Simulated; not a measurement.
Harmonic frequencies (cm⁻¹) at PBE0-D4/def2-TZVP from the program: 733, 733, 1364, 3365.

(1) Which molecule is it?
A. `O=[N+][O-]`•
B. `C#P`
C. `[PH]` (triplet)
D. `O=[N+]([O-])Cl`

## Answers

(1) B.

Wall-clock times of runs on species here: PBE0-D4/def2-TZVP vibrational analysis (4 runs), 4.5 to 19 s each. They ran on 2 threads of AMD EPYC 7R13. Shared hosts; development build.
